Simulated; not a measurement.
# How the smallest direct gap on the k points sampled of diamond-structure Ge moves with the method

No measured gap is given here.

```
level (code)            value (eV)  cell (Å³/atom)
----------------------  ----------  --------------
PBE                  0.03           22.64
PBEsol-D3(BJ)        0.14           22.24
r²SCAN-D4            0.45           22.62
Hartree–Fock         6.71           22.64
G0W0@PBE0            1.14           22.64
```

At these levels the smallest gap is indirect and lower: Hartree–Fock 5.80, G0W0@PBE0 1.09 eV. Computed values are for a static lattice. Spin–orbit coupling is included only where a level's name says +SOC; with heavier elements it mostly lowers gaps and can invert bands.  G0W0@PBE0: filled d or f shells below the valence bands can shift G0W0 gaps through exchange with them, which wasn't tested here. G0W0@PBE0: GW on a hybrid start was not checked against another program. Values are at the measured cell; PBEsol-D3(BJ) at the level's own relaxed cell; r²SCAN-D4 at the level's own equilibrium cell. Cutoffs and k meshes differ between the levels. The program's density-functional and Hartree–Fock values are scalar-relativistic unless marked +SOC, with PAW data made under PBE.

The program is a code for electronic structure.
